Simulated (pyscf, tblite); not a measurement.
**Routes from H₃C–CH₂–OH + H•**

Candidate steps break at most two bonds and form at most two. Each was searched with GFN2-xTB (tblite) first. Structures and frequencies: ωB97X-D3(BJ)/def2-SVP in PySCF. Energies: ωB97M-D3(BJ)/def2-TZVP, kJ/mol, from the separated reactants, doublet surface; ΔG‡ with ideal gas, 1 atm, RRHO with modes under 100 cm⁻¹ raised to 100, one conformer, R ln 2 for chiral ones without a mode under 150 cm⁻¹.

```csv
products,type,ΔE‡,ΔE,ΔG‡ 298 K,ΔG‡ 900 K,ν‡ (cm⁻¹)
•H₂C–CH₃ + H₂O,substitution at O,106.6,-99.2,128.3,182.4,1791i
H₃C–CH₃ + OH•,substitution at C,151.6,-40.7,178.8,240.6,1594i
CH₄ + •H₂C–OH,substitution at C,186.9,-82.0,209.3,269.7,951i
```

Candidates for which no direct saddle was found, with how the search ended (this doesn't prove that none exists):
- CH₃ + H₂C=O + H₂: search ended without exactly one imaginary mode

Plain bond fissions and candidates not yet searched are not listed. Among the missing ones is hydrogen abstraction (giving H₂ and a C₂H₅O radical), which has a much lower barrier than these substitutions and is the main reaction of H• with ethanol. Each barrier is that of the saddle found; lower ones may exist. Left out: orbital degeneracy and the spin-orbit lowering of OH.
